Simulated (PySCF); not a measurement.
# C2H3NO (Nitrosoethylene) at 6 levels

Aim: a comparison of 6 runs (HF/STO-3G, HF/3-21G, B3LYP/6-31G*, B2PLYP/def2-SVPD, wB97M-V/def2-SVPD, SCS-MP2/def2-SVPD) of C2H3NO (Nitrosoethylene). The job is set up through a Python script.

Program for the calculation: PySCF 2.14.0.

1 further run of the same task is left out (set aside as unsound or not needed).

## Step 1: Starting point

The species is C2H3NO (7 atoms), meant as a singlet with charge 0. SMILES: `C=CN=O`. The C1–H5 distance was set to 1.624 Å, away from the relaxed value. At this shape a bond of the SMILES string is far longer than usual.

Bond lengths: C1–C2 1.328 Å, C2–N3 1.420 Å, N3–O4 1.204 Å, C1–H6 1.084 Å, C2–H7 1.088 Å. Angles: C1–C2–N3 116.9°, C2–N3–O4 113.9°, C1–C2–H7 125.8°, N3–C2–H7 117.3°, C2–C1–H6 119.3°. A long bond or contact: C1–H5 1.624 Å.

## Step 2: The energy at HF/STO-3G (run 1)

run.py reads:

```python
from pyscf import gto, scf

mol = gto.M(
    atom='''
C      0.299860     0.950111    -1.121656
C     -0.035000    -1.130799     0.241951
N      0.403455    -3.474021    -0.989546
O      0.070031    -5.289274     0.341143
H     -0.135682     3.752146     0.050380
H      0.882160     0.784420    -3.079432
H     -0.613728    -1.196826     2.213011
''',
    max_memory=1860,
    spin=0,
    verbose=4,
    unit='bohr',
    basis='sto-3g',
)

mf = scf.RHF(mol)
mf.conv_tol = 1e-10
mf.kernel()
if not mf.converged:
    mf = mf.newton().run(mf.mo_coeff, mf.mo_occ)

energy = mf.e_tot
print('E = %.10f Eh' % energy)
```

On the command line:

```bash
$ OMP_NUM_THREADS=1 python run.py
```

The program printed:

```text
PySCF version 2.14.0

[... 63 lines left out ...]
converged SCF energy = -203.880897197558
E = -203.8808971976 Eh
```

It took 0.54 s on 1 thread of Arm Neoverse V2, shared host; peak memory 0.1 GiB.

## Step 3: The energy at HF/3-21G (run 2)

run.py reads:

```python
from pyscf import gto

mol = gto.M(
    atom='''
C        0.158679       0.502777      -0.593555
C       -0.018521      -0.598393       0.128035
N        0.213499      -1.838373      -0.523645
O        0.037059      -2.798963       0.180525
H       -0.071800       1.985550       0.026660
H        0.466819       0.415097      -1.629565
H       -0.324771      -0.633333       1.171075
''',
    basis='3-21g',
    verbose=3,
    max_memory=1860,
    spin=0,
    charge=0,
)

mf = mol.RHF()
mf.conv_tol = 1e-10
mf.kernel()
if not mf.converged:
    mf = mf.newton().run(mf.mo_coeff, mf.mo_occ)

e_final = mf.e_tot
print('E(%s) = %.9f' % ('HF', e_final))
```

On the command line:

```bash
$ OMP_NUM_THREADS=1 python run.py
```

The program printed:

```text
converged SCF energy = -205.407305885624
E(HF) = -205.407305886
```

Run time: 0.68 s. Hardware: 1 thread of Arm Neoverse V2, shared host; peak memory 0.12 GiB.

Run 3 isn't shown in full; the table further down has it.

## Step 4: A single-point energy at B2PLYP/def2-SVPD (run 4)

input.xyz reads:

```xyz
7
C2H3NO
C      0.158679     0.502777    -0.593555
C     -0.018521    -0.598393     0.128035
N      0.213499    -1.838373    -0.523645
O      0.037059    -2.798963     0.180525
H     -0.071800     1.985550     0.026660
H      0.466819     0.415097    -1.629565
H     -0.324771    -0.633333     1.171075
```

run.py reads:

```python
from pyscf import gto, dft, mp

mol = gto.Mole()
mol.atom = 'input.xyz'
mol.verbose = 3
mol.basis = 'def2-svpd'
mol.max_memory = 1860
mol.charge = 0
mol.spin = 0
mol.build()

mf = dft.RKS(mol, xc='0.53*HF + 0.47*B88, 0.73*LYP')
mf.grids.level = 5
mf.conv_tol = 1e-10
mf.kernel()
if not mf.converged:
    mf = mf.newton().run(mf.mo_coeff, mf.mo_occ)

pt = mp.MP2(mf, frozen=4).run()
energy = mf.e_tot + 0.27 * pt.e_corr
print('PT2 part  %.8f' % (0.27 * pt.e_corr))
print('E(%s) = %.9f' % ('B2PLYP', energy))
```

On the command line:

```bash
$ OMP_NUM_THREADS=1 python run.py
```

The program printed:

```text
converged SCF energy = -207.244460125929
E(RMP2) = -208.046309407183  E_corr = -0.801849281254299
E(SCS-RMP2) = -208.030198935849  E_corr = -0.78573880992056
PT2 part  -0.21649931
E(B2PLYP) = -207.460959432
```

It took 20 s on 1 thread of Arm Neoverse V2, shared host; peak memory 0.55 GiB.

Run 5 isn't shown in full; the table further down has it.

## Step 5: The energy at SCS-MP2/def2-SVPD (run 6)

calc.py reads:

```python
from pyscf import gto, mp

mol = gto.M(
    atom='''
C    0.158679   0.502777  -0.593555
C   -0.018521  -0.598393   0.128035
N    0.213499  -1.838373  -0.523645
O    0.037059  -2.798963   0.180525
H   -0.071800   1.985550   0.026660
H    0.466819   0.415097  -1.629565
H   -0.324771  -0.633333   1.171075
''',
    basis='def2-svpd',
    verbose=4,
    max_memory=1860,
)

mf = mol.RHF()
mf.conv_tol = 1e-10
mf.kernel()
if not mf.converged:
    mf = mf.newton().run(mf.mo_coeff, mf.mo_occ)

pt = mp.MP2(mf, frozen=4).run()
e_final = mf.e_tot + 1.2 * pt.e_corr_os + pt.e_corr_ss / 3
print(f'total energy: {e_final:.8f} hartree')
```

On the command line:

```bash
$ OMP_NUM_THREADS=1 python calc.py
```

The program printed:

```text
PySCF version 2.14.0

[... 67 lines left out ...]
converged SCF energy = -206.436023842601
[... 1 line left out ...]
******** <class 'pyscf.mp.mp2.RMP2'> ********
nocc = 11, nmo = 103
frozen orbitals 4
E(RMP2) = -207.074637331067  E_corr = -0.638613488465455
E(SCS-RMP2) = -207.062263556244  E_corr = -0.626239713642779
E_corr(same-spin) = -0.16164977597973
E_corr(oppo-spin) = -0.476963712485724
total energy: -207.06226356 hartree
```

Wall time 2.6 s (1 thread of Arm Neoverse V2, shared host); peak memory 0.29 GiB.

## Step 6: The series

```tsv
run	level	integration grid	frozen core orbitals	energy (Eh)	dipole moment (D) of the reference	HOMO energy (eV)	LUMO energy (eV)	wall time
1	HF/STO-3G	–	–	-203.880897	2.24	-8.15	5.36	0.54 s
2	HF/3-21G	–	–	-205.407306	3.18	-10.84	1.83	0.68 s
3	B3LYP/6-31G* (spherical functions)	5	–	-207.794844	2.77	-6.10	-2.74	10 s
4	B2PLYP/def2-SVPD	5	4	-207.460959	3.15	-8.53	-1.35	20 s
5	wB97M-V/def2-SVPD	5	–	-207.578612	3.05	-9.36	-0.67	86 s
6	SCS-MP2/def2-SVPD	–	4	-207.062264	3.16	-11.30	1.36	2.6 s
```

## Step 7: Summary of results

| quantity | value |
| --- | --- |
| run 6: total energy | -207.06226 Eh |
| run 6: dipole moment (Hartree–Fock density) | 3.16 D |
| run 6: HOMO energy (Hartree–Fock orbitals) | -11.30 eV |
| run 6: LUMO energy (Hartree–Fock orbitals) | 1.36 eV |
| run 6: HOMO–LUMO gap (Hartree–Fock orbitals) | 12.66 eV |
| run 6: correlation energy (4 core orbitals frozen) | -626.2 mEh |

**Reading.** Over runs 1, 2, 3, 4, 5 the dipole moment (its size) runs from 2.24 D (HF/STO-3G) to 3.18 D (HF/3-21G). Over runs 1, 2, 3, 4, 5 the HOMO–LUMO gap runs from 3.37 eV (B3LYP/6-31G*) to 13.50 eV (HF/STO-3G). The two ends differ in method and basis. Totals of different functionals can't be ranked against each other. In run 1 the basis is minimal, so the values are rough. All runs together took 2 min, the longest 86 s.
